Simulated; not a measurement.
A nudged elastic band was laid between two geometries of C₂H₂S₂ (6 atoms, charge 0, multiplicity 1).

These are results of RKS PBE-D4/6-31G, not measurements.

```
movable images  : 5
climbing image  : yes
spring          : 5.0 eV/Å²
optimiser       : quadratic models (default)
start path      : through a guess of the saddle point
force threshold : 0.05 eV/Å
iteration limit : 60
end points      : relaxed
```

Initial state:

```xyz
6
Properties=species:S:1:pos:R:3
S -0.482 1.640 -0.751
C 0.040 0.096 -0.062
C 0.713 -0.557 0.836
S 0.176 -1.805 -0.576
H -1.699 1.170 -1.239
H 1.294 -0.608 1.746
```

Final state:

```xyz
6
Properties=species:S:1:pos:R:3
S -0.441 1.617 -0.674
C -0.282 0.135 0.305
C -0.576 -0.427 1.483
S 0.747 -1.479 -0.032
H -1.394 1.134 -1.572
H 1.988 -1.043 0.443
```

(1) Which bonds break or form, and what moves?

(2) What energy profile does the band end with?

(3) What is the geometry of the highest image?

(4) What are the harmonic wavenumbers there?

Answers

(1) Bonds broken: C3–H6. Bonds formed: S4–H6.

(2) The forces met the threshold. The highest image is number 3 of 0 to 6, 2.15 eV above the first end and 0.61 eV above the last; the last end lies 1.53 eV above the first. A vibrational analysis at the climbing image gives one clearly imaginary mode, 771i cm⁻¹: a first-order saddle point. The orbitals stay closed-shell, which can raise the energy where a bond breaks towards radicals; this wasn't checked here. Limits of this set-up: no polarisation functions.

```csv
image,path coordinate (Å),energy (eV),C3–H6 (Å),S4–H6 (Å)
0,0.00,0.00,1.08,2.84
1,0.54,0.44,1.07,2.57
2,1.07,1.32,1.16,2.03
3,1.61,2.15,1.65,1.51
4,2.63,1.66,2.93,1.39
5,3.65,1.57,3.32,1.39
6,4.67,1.53,2.83,1.40
```

(3) 
```xyz
6
Properties=species:S:1:pos:R:3:forces:R:3
S -0.462 1.504 -1.090 0.00 0.00 0.00
C 0.139 0.275 0.051 0.00 0.00 0.00
C 0.639 0.187 1.283 0.00 0.00 0.00
S 0.511 -1.616 -0.267 0.00 0.00 0.00
H -1.763 1.009 -1.181 0.00 0.00 0.00
H 0.978 -1.423 1.158 0.00 0.00 0.00
```

(4) 771i, 186, 241, 303, 379, 441, 604, 699, 905, 1642, 1792, 2391 cm⁻¹.

The run took 3 min on 1 thread of Intel(R) Xeon(R) Processor @ 2.70GHz (shared host), peak memory 0.11 GiB.
